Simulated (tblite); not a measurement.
**Si2H6 (disilane): a chain of runs**

We compute a single-point energy (GFN1-xTB), then a single-point energy (GFN1-xTB), then a single-point energy (GFN1-xTB), then the energy (GFN1-xTB), then the energy (GFN1-xTB), then a single-point energy (GFN1-xTB), then the energy (GFN1-xTB) of Si2H6 (disilane). The setting varied is the dielectric constant. Input form: a Python script.

The results are computed with tblite 0.8.0.

3 further runs of the same task are left out: 3 set aside as unsound or not needed.

## 1. Starting point

The species is Si2H6 (8 atoms), meant as a singlet with charge 0. SMILES: `[SiH3][SiH3]`. The shape is that of a PBE0-D4/def2-TZVP optimisation.

Bond lengths: Si1–Si2 2.338 Å, Si1–H3 1.488 Å, Si1–H4 1.488 Å, Si1–H5 1.488 Å, Si2–H6 1.488 Å, Si2–H7 1.488 Å, Si2–H8 1.488 Å. Some angles: Si1–Si2–H6 110.3°, Si1–Si2–H7 110.3°, Si1–Si2–H8 110.3°, Si2–Si1–H3 110.3°, Si2–Si1–H4 110.3°, Si2–Si1–H5 110.3°, H6–Si2–H7 108.7°, H6–Si2–H8 108.7°, H7–Si2–H8 108.7°, H3–Si1–H4 108.7°.

## 2. The energy at GFN1-xTB (ddCOSMO ε = 1.5) (run 1)

File start.xyz:

```xyz
8

Si    -0.340500     0.490200    -1.004900
Si     0.363500    -0.504400     0.991000
H      0.833900     0.948200    -1.794900
H     -1.112900    -0.483900    -1.821900
H     -1.208000     1.664100    -0.717900
H      1.139000     0.468600     1.806300
H      1.228100    -1.680500     0.704000
H     -0.811000    -0.959200     1.782600
```

File run.py:

```python
"""GFN1-xTB single point"""
import json
import numpy as np
from tblite.interface import Calculator
from tblite.interface import symbols_to_numbers

symbols = list(map(str, np.loadtxt("start.xyz", skiprows=2, usecols=0, dtype=str, ndmin=1)))
numbers = np.array(symbols_to_numbers(symbols))
positions = np.loadtxt("start.xyz", skiprows=2, usecols=(1, 2, 3), ndmin=2) / 0.5291772

calculator = Calculator("GFN1-xTB", numbers, positions, charge=0, uhf=0)
calculator.add("ddX-solvation", 1.5, "cosmo")
wfn = calculator.singlepoint()

print(f"Total energy: {wfn.get('energy'):.8f} Eh")
eps = np.atleast_2d(wfn.get("orbital-energies")) * 27.211386
occ = np.atleast_2d(wfn.get("orbital-occupations"))
filled = occ.sum(axis=0) if eps.shape[0] == 1 else occ[0]
homo = np.nonzero(filled > 0.5)[0].max()
print("  MO   occupation   energy/eV")
for i in range(max(0, homo - 4), min(eps.shape[1], homo + 5)):
    print(f"{i + 1:4d} {filled[i]:10.4f} {eps[0, i]:12.4f}")
mu = wfn.get("dipole") * 2.541746
print(f"|mu|: {np.linalg.norm(mu):.4f} D, components " + " ".join(f"{c:.4f}" for c in mu))
q = wfn.get("charges")
print("Charges:", " ".join(f"{s}{i + 1}={c:+.4f}" for i, (s, c) in enumerate(zip(symbols, q))))
out = {k: np.asarray(wfn.get(k)).tolist() for k in ("energy", "gradient", "charges", "dipole", "orbital-energies", "orbital-occupations")}
out.update(symbols=symbols, positions=(positions * 0.529177210903).tolist())
json.dump(out, open("results.json", "w"))
```

The run is started by

```bash
$ python run.py
```

Standard output:

```text
------------------------------------------------------------
  cycle        total energy    energy error   density error
------------------------------------------------------------
      1     -6.911767019699  -6.9632196E+00   2.8317753E-01
      2     -6.925308101168  -1.3541081E-02   1.5634353E-01
      3     -6.926211594493  -9.0349332E-04   3.1774436E-02
      4     -6.926649245696  -4.3765120E-04   6.1287533E-03
      5     -6.926681005745  -3.1760049E-05   2.4784357E-03
      6     -6.926684911779  -3.9060339E-06   1.5775674E-04
      7     -6.926684929620  -1.7840764E-08   5.3110389E-07
------------------------------------------------------------

 total:                                   0.494 sec
Total energy: -6.92668493 Eh
  MO   occupation   energy/eV
   3     2.0000     -13.2611
   4     2.0000     -13.2610
   5     2.0000     -13.1658
   6     2.0000     -13.1657
   7     2.0000     -11.4899
   8     0.0000      -7.1787
   9     0.0000      -7.1787
  10     0.0000      -5.9769
  11     0.0000      -5.6590
|mu|: 0.0005 D, components -0.0003 0.0003 0.0003
Charges: Si1=+0.1870 Si2=+0.1870 H3=-0.0623 H4=-0.0623 H5=-0.0623 H6=-0.0623 H7=-0.0624 H8=-0.0623
```

Wall time 2.1 s (1 thread of Intel Xeon at 2.50GHz (Skylake/Cascade Lake), shared host); peak memory 0.11 GiB.

## 3. The energy at GFN1-xTB (ddCOSMO ε = 2) (run 2)

start.xyz is that of step 2.

File calc.py:

```python
# GFN1-xTB single point
import json
import numpy as np
from tblite.interface import Calculator
from tblite.interface import symbols_to_numbers

symbols = list(map(str, np.loadtxt("start.xyz", skiprows=2, usecols=0, dtype=str, ndmin=1)))
numbers = np.array(symbols_to_numbers(symbols))
positions = np.loadtxt("start.xyz", skiprows=2, usecols=(1, 2, 3), ndmin=2) / 0.529177210903

tb = Calculator("GFN1-xTB", numbers, positions, charge=0, uhf=0)
tb.add("ddX-solvation", 2, "cosmo")
wfn = tb.singlepoint()

print(f"Energy: {wfn.get('energy'):.8f} Eh")
eps = np.atleast_2d(wfn.get("orbital-energies")) * 27.211386
occ = np.atleast_2d(wfn.get("orbital-occupations"))
filled = occ.sum(axis=0) if eps.shape[0] == 1 else occ[0]
homo = np.nonzero(filled > 0.5)[0].max()
print("  MO   occupation   energy/eV")
for i in range(max(0, homo - 4), min(eps.shape[1], homo + 5)):
    print(f"{i + 1:4d} {filled[i]:10.4f} {eps[0, i]:12.4f}")
mu = wfn.get("dipole") * 2.541746
print(f"dipole: {np.linalg.norm(mu):.4f} D, components " + " ".join(f"{c:.4f}" for c in mu))
q = wfn.get("charges")
print("Charges:", " ".join(f"{s}{i + 1}={c:+.4f}" for i, (s, c) in enumerate(zip(symbols, q))))
out = {k: np.asarray(wfn.get(k)).tolist() for k in ("energy", "gradient", "charges", "dipole", "orbital-energies", "orbital-occupations")}
out.update(symbols=symbols, positions=(positions * 0.529177210903).tolist())
json.dump(out, open("results.json", "w"))
```

The run is started by

```bash
$ python calc.py
```

Standard output:

```text
------------------------------------------------------------
  cycle        total energy    energy error   density error
------------------------------------------------------------
      1     -6.912093401788  -6.9635460E+00   2.8317753E-01
      2     -6.925375798297  -1.3282397E-02   1.5651380E-01
      3     -6.926297976069  -9.2217777E-04   3.1591665E-02
      4     -6.926737971683  -4.3999561E-04   6.1608431E-03
      5     -6.926771242532  -3.3270849E-05   2.2809105E-03
      6     -6.926774477287  -3.2347550E-06   1.6686372E-04
      7     -6.926774496654  -1.9366518E-08   5.2573406E-07
------------------------------------------------------------

 total:                                   0.188 sec
Energy: -6.92677450 Eh
  MO   occupation   energy/eV
   3     2.0000     -13.2509
   4     2.0000     -13.2508
   5     2.0000     -13.1559
   6     2.0000     -13.1558
   7     2.0000     -11.4768
   8     0.0000      -7.1656
   9     0.0000      -7.1656
  10     0.0000      -5.9629
  11     0.0000      -5.6456
dipole: 0.0005 D, components -0.0003 0.0003 0.0003
Charges: Si1=+0.1889 Si2=+0.1889 H3=-0.0630 H4=-0.0630 H5=-0.0630 H6=-0.0630 H7=-0.0630 H8=-0.0630
```

Wall time 0.99 s (1 thread of Intel Xeon at 2.50GHz (Skylake/Cascade Lake), shared host); peak memory 0.11 GiB.

Runs 3 to 6 aren't shown in full; the table further down has their settings and results.

## 4. A single-point energy at GFN1-xTB (ddCOSMO ε = 80) (run 7)

File geom.xyz:

```xyz
8

Si    -0.340500     0.490200    -1.004900
Si     0.363500    -0.504400     0.991000
H      0.833900     0.948200    -1.794900
H     -1.112900    -0.483900    -1.821900
H     -1.208000     1.664100    -0.717900
H      1.139000     0.468600     1.806300
H      1.228100    -1.680500     0.704000
H     -0.811000    -0.959200     1.782600
```

File script.py:

```python
"""GFN1-xTB single point"""
import json
import numpy as np
from tblite.interface import Calculator
from tblite.interface import symbols_to_numbers

symbols = list(map(str, np.loadtxt("geom.xyz", skiprows=2, usecols=0, dtype=str, ndmin=1)))
numbers = np.array(symbols_to_numbers(symbols))
positions = np.loadtxt("geom.xyz", skiprows=2, usecols=(1, 2, 3), ndmin=2) / 0.52917721

calculator = Calculator("GFN1-xTB", numbers, positions, charge=0, uhf=0)
calculator.add("ddX-solvation", 80, "cosmo")
res = calculator.singlepoint()

print(f"E(total): {res.get('energy') * 2625.4996:.8f} kJ/mol")
eps = np.atleast_2d(res.get("orbital-energies")) * 27.211386
occ = np.atleast_2d(res.get("orbital-occupations"))
filled = occ.sum(axis=0) if eps.shape[0] == 1 else occ[0]
homo = np.nonzero(filled > 0.5)[0].max()
print(f"HOMO {eps[0, homo]:.4f} eV")
if homo + 1 < eps.shape[1]:
    print(f"LUMO {eps[0, homo + 1]:.4f} eV, gap {eps[0, homo + 1] - eps[0, homo]:.4f} eV")
mu = res.get("dipole") * 2.541746
print(f"dipole: {np.linalg.norm(mu):.4f} D, components " + " ".join(f"{c:.4f}" for c in mu))
q = res.get("charges")
print("Charges:", " ".join(f"{s}{i + 1}={c:+.4f}" for i, (s, c) in enumerate(zip(symbols, q))))
out = {k: np.asarray(res.get(k)).tolist() for k in ("energy", "gradient", "charges", "dipole", "orbital-energies", "orbital-occupations")}
out.update(symbols=symbols, positions=(positions * 0.529177210903).tolist())
json.dump(out, open("results.json", "w"))
```

The run is started by

```bash
$ python script.py
```

Standard output:

```text
------------------------------------------------------------
  cycle        total energy    energy error   density error
------------------------------------------------------------
      1     -6.913358373054  -6.9648110E+00   2.8317753E-01
      2     -6.925664416613  -1.2306044E-02   1.5720665E-01
      3     -6.926655194300  -9.9077769E-04   3.0916488E-02
      4     -6.927102082606  -4.4688831E-04   6.1554087E-03
      5     -6.927137702422  -3.5619816E-05   1.6602464E-03
      6     -6.927139263500  -1.5610780E-06   1.8064383E-04
      7     -6.927139283856  -2.0355970E-08   5.1282422E-07
------------------------------------------------------------

 total:                                   0.224 sec
E(total): -18187.20141891 kJ/mol
HOMO -11.4238 eV
LUMO -7.1125 eV, gap 4.3113 eV
dipole: 0.0005 D, components -0.0003 0.0003 0.0003
Charges: Si1=+0.1965 Si2=+0.1965 H3=-0.0655 H4=-0.0655 H5=-0.0655 H6=-0.0655 H7=-0.0655 H8=-0.0655
```

Run time: 0.94 s. Hardware: 1 thread of Intel Xeon at 2.50GHz (Skylake/Cascade Lake), shared host; peak memory 0.11 GiB.

## 5. Overview of the runs

| run | level | dielectric constant | energy (Eh) | dipole moment (D) | HOMO energy (eV) | LUMO energy (eV) | wall time |
| --- | --- | --- | --- | --- | --- | --- | --- |
| 1 | GFN1-xTB (ddCOSMO ε = 1.5) | 1.5 | -6.926685 | 0.00 | -11.49 | -7.18 | 2.1 s |
| 2 | GFN1-xTB (ddCOSMO ε = 2) | 2 | -6.926774 | 0.00 | -11.48 | -7.17 | 0.99 s |
| 3 | GFN1-xTB (ddCOSMO ε = 4) | 4 | -6.926938 | 0.00 | -11.45 | -7.14 | 1 s |
| 4 | GFN1-xTB (ddCOSMO ε = 8) | 8 | -6.927037 | 0.00 | -11.44 | -7.13 | 1.2 s |
| 5 | GFN1-xTB (ddCOSMO ε = 20) | 20 | -6.927104 | 0.00 | -11.43 | -7.12 | 1.5 s |
| 6 | GFN1-xTB (ddCOSMO ε = 40) | 40 | -6.927127 | 0.00 | -11.43 | -7.11 | 1.8 s |
| 7 | GFN1-xTB (ddCOSMO ε = 80) | 80 | -6.927139 | 0.00 | -11.42 | -7.11 | 0.94 s |

## 6. Outcome

| quantity | value |
| --- | --- |
| run 7, GFN1-xTB: total energy | -6.92714 Eh |
| run 7, GFN1-xTB: dipole moment | 0.00 D |
| run 7, GFN1-xTB: HOMO energy | -11.42 eV |
| run 7, GFN1-xTB: LUMO energy | -7.11 eV |
| run 7, GFN1-xTB: HOMO–LUMO gap | 4.31 eV |
| run 7, GFN1-xTB: largest force on an atom | 0.481 eV/Å |

**Reading.** Over the runs the total energy spans 0.012 eV. All runs together took 9.6 s, the longest 2.1 s.
